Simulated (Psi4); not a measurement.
# [C2H2F2]+ (SMILES [CH2+][C](F)F) at UMP2/CBS (density fitting, density fitting for correlation, extrapolation mp2/cc-pv[dt]z)

What is the vertical ionisation energy of [C2H2F2]+ at UMP2/CBS (density fitting, density fitting for correlation, extrapolation mp2/cc-pv[dt]z)? Input form: a Python script.

The results are computed with Psi4 1.11.

5 further runs of the same task are left out: 5 set aside as unsound or not needed.

## 1. Starting point

[C2H2F2]+ has 6 atoms, charge +1, and is taken as a doublet. As SMILES, `[CH2+][C](F)F`. Geometry: relaxed at GFN2-xTB. This is one conformer, not always the lowest.

Bond lengths: C1–C2 1.388 Å, C2–F3 1.276 Å, C2–F4 1.276 Å, C1–H5 1.090 Å, C1–H6 1.090 Å. Angles: C1–C2–F3 123.4°, C1–C2–F4 123.5°, F3–C2–F4 113.1°, C2–C1–H5 120.5°, C2–C1–H6 120.4°, H5–C1–H6 119.1°.

## 2. The energy at UMP2/CBS (density fitting, density fitting for correlation, extrapolation mp2/cc-pv[dt]z)

job.py

```python
import psi4

psi4.set_memory(1600000000)
psi4.set_num_threads(1)
psi4.set_output_file('run.log', False)

m = psi4.geometry("""
1 2
C     -0.58815836     1.18652124    -0.47520943
C      0.50967803    -1.02612129     0.41005167
F     -0.75912188    -2.88111424     1.28590194
F      2.88969360    -1.41308050     0.43174573
H      0.58214903     2.71572541    -1.20447364
H     -2.63420263     1.41806938    -0.44801627
units au
""")

options = {'reference': 'uhf', 'scf_type': 'disk_df'}
psi4.set_options(options)

e_tot, wfn = psi4.energy('mp2/cc-pv[dt]z', molecule=m, return_wfn=True)
print('E =', round(e_tot, 9))
for k, v in sorted(psi4.core.scalar_variables().items()):
    print(f'{k:45s} {v:18.10f}')
```

Launch:

```bash
python job.py
```

run.log, shortened:

```text
[...]
  Running in c1 symmetry.
[...]
  Nuclear repulsion =  118.497687052403251
[...]
  Multiplicity = 2
[...]
  Nalpha       = 16
  Nbeta        = 15
[...]
    Number of basis functions: 66
[...]
   @DF-UHF iter   1:  -275.32856487342491   -1.73633e-01   6.88189e-03 DIIS/ADIIS
[...]
   @DF-UHF iter  15:  -275.42973260402351   -1.98952e-12   5.42288e-09 DIIS
[...]
   @S^2 Observed:                7.555913181E-01
[...]
    Orbital Energies [Eh]
    ---------------------
    Alpha Occupied:
       1A    -26.659722     2A    -26.659597     3A    -11.800835
       4A    -11.600676     5A     -2.033297     6A     -1.959695
       7A     -1.404978     8A     -1.198907     9A     -1.115704
      10A     -1.076855    11A     -1.062145    12A     -0.982222
      13A     -0.961729    14A     -0.933929    15A     -0.893312
      16A     -0.736763
    Alpha Virtual:
      17A     -0.156629    18A     -0.021656    19A      0.004124
      20A      0.086694    21A      0.125069    22A      0.155806
      23A      0.341292    24A      0.386359    25A      0.396394
[...]
  @DF-UHF Final Energy:  -275.42973260402351
   => Energetics <=
    Nuclear Repulsion Energy =            118.4976870524032506
    One-Electron Energy =                -606.6738072670474367
    Two-Electron Energy =                 212.7463876106206726
    Total Energy =                       -275.4297326040235134
  UHF NO Occupations:
  HONO-2 :   14  A 1.9995442
  HONO-1 :   15  A 1.9983398
[...]
 Multipole Moments:
 ------------------------------------------------------------------------------------
     Multipole            Electronic (a.u.)      Nuclear  (a.u.)        Total (a.u.)
 ------------------------------------------------------------------------------------
 L = 1.  Multiply by 2.5417464519 to convert [e a0] to [Debye]
 Dipole X            :          1.3251651           -2.0779374           -0.7527724
 Dipole Y            :         -2.6681035            4.1870476            1.5189441
 Dipole Z            :          1.0666523           -1.6742951           -0.6076428
 Magnitude           :                                                    1.8008573
[...]
```

The script printed:

```text
E = -276.438003557
CBS CORRELATION ENERGY                             -0.9148075386
CBS NUMBER                                          2.0000000000
CBS REFERENCE ENERGY                             -275.5231960187
CBS TOTAL ENERGY                                 -276.4380035573
CURRENT CORRELATION ENERGY                         -0.9148075386
CURRENT ENERGY                                   -276.4380035573
CURRENT REFERENCE ENERGY                         -275.5231960187
NUCLEAR REPULSION ENERGY                          118.4976870524
```

Wall time 5.1 s (1 thread of INTEL XEON PLATINUM 8581C at 2.30GHz (Emerald Rapids), shared host); peak memory 0.29 GiB.

## 3. Singlet [C2H2F2]2+

c2h2f2.xyz

```xyz
6
C2H2F2
C     -0.311240     0.627880    -0.251470
C      0.269710    -0.543000     0.216990
F     -0.401710    -1.524620     0.680470
F      1.529160    -0.747770     0.228470
H      0.308060     1.437100    -0.637380
H     -1.393960     0.750410    -0.237080
```

calc.py

```python
import psi4

psi4.set_memory('1600 MB')
psi4.set_num_threads(1)
psi4.core.set_output_file('psi4.out', False)

with open('c2h2f2.xyz') as f:
    atoms = ''.join(f.readlines()[2:])
molecule = psi4.geometry('2 1\n' + atoms + '')

psi4.set_options({
    'reference': 'uhf',
    'scf_type': 'disk_df',
})

energy_value, wavefunction = psi4.energy("mp2/cc-pv[dt]z", molecule=molecule, return_wfn=True)
print(f'total energy {energy_value:.8f} hartree = {energy_value * 27.211386:.5f} eV')
for k, v in sorted(psi4.core.scalar_variables().items()):
    print(f'{k:45s} {v:18.10f}')
```

Launch:

```bash
python calc.py
```

psi4.out, shortened:

```text
[...]
  Running in c1 symmetry.
[...]
  Nuclear repulsion =  118.497686943311948
[...]
  Multiplicity = 1
[...]
  Nalpha       = 15
  Nbeta        = 15
[...]
    Number of basis functions: 148
[...]
   @DF-UHF iter   1:  -274.65323765619218    5.65096e-01   3.94880e-03 DIIS/ADIIS
[...]
   @DF-UHF iter  12:  -274.73628797999987   -2.84217e-12   5.00809e-09 DIIS
[...]
   @S^2 Observed:                7.638334409E-14
[...]
    Orbital Energies [Eh]
    ---------------------
    Alpha Occupied:
       1A    -26.954941     2A    -26.954802     3A    -12.131822
       4A    -12.007546     5A     -2.312086     6A     -2.236696
       7A     -1.719708     8A     -1.478510     9A     -1.399018
      10A     -1.369809    11A     -1.323540    12A     -1.249502
      13A     -1.240072    14A     -1.220218    15A     -1.219509
    Alpha Virtual:
      16A     -0.652701    17A     -0.391003    18A     -0.265724
      19A     -0.262627    20A     -0.195188    21A     -0.137222
      22A     -0.112623    23A      0.081065    24A      0.109607
      25A      0.135467    26A      0.148972    27A      0.165618
[...]
  @DF-UHF Final Energy:  -274.73628797999987
   => Energetics <=
    Nuclear Repulsion Energy =            118.4976869433119475
    One-Electron Energy =                -596.8323918118372831
    Two-Electron Energy =                 203.5984168885254633
    Total Energy =                       -274.7362879799999291
  UHF NO Occupations:
  HONO-2 :   13  A 2.0000000
  HONO-1 :   14  A 2.0000000
[...]
 Multipole Moments:
 ------------------------------------------------------------------------------------
     Multipole            Electronic (a.u.)      Nuclear  (a.u.)        Total (a.u.)
 ------------------------------------------------------------------------------------
 L = 1.  Multiply by 2.5417464519 to convert [e a0] to [Debye]
 Dipole X            :          0.6135004           -2.0779374           -1.4644370
 Dipole Y            :         -1.2338271            4.1870476            2.9532205
 Dipole Z            :          0.4926098           -1.6742951           -1.1816853
 Magnitude           :                                                    3.5017806
[...]
```

On the terminal:

```text
total energy -275.73126880 hartree = -7503.02999 eV
CBS CORRELATION ENERGY                             -0.9002238075
CBS NUMBER                                          2.0000000000
CBS REFERENCE ENERGY                             -274.8310449911
CBS TOTAL ENERGY                                 -275.7312687986
CURRENT CORRELATION ENERGY                         -0.9002238075
CURRENT ENERGY                                   -275.7312687986
CURRENT REFERENCE ENERGY                         -274.8310449911
NUCLEAR REPULSION ENERGY                          118.4976869433
```

Run time: 4.8 s. Hardware: 1 thread of INTEL XEON PLATINUM 8581C at 2.30GHz (Emerald Rapids), shared host; peak memory 0.3 GiB.

## 4. What came out

At UMP2/CBS (density fitting, density fitting for correlation, extrapolation mp2/cc-pv[dt]z):

| quantity | value |
| --- | --- |
| doublet [C2H2F2]+: total energy | -276.43800 Eh |
| doublet [C2H2F2]+: correlation energy | -914.8 mEh |
| doublet [C2H2F2]+: ⟨S²⟩ of the reference determinant | 0.756 |
| singlet [C2H2F2]2+: total energy | -275.73127 Eh |
| singlet [C2H2F2]2+: correlation energy | -900.2 mEh |
| vertical ionisation energy (to the singlet dication) | 19.231 eV |

What this shows: Removing an electron at fixed nuclei costs 19.23 eV (443 kcal/mol). Only the singlet of the ionised species was computed; a triplet could lie lower.
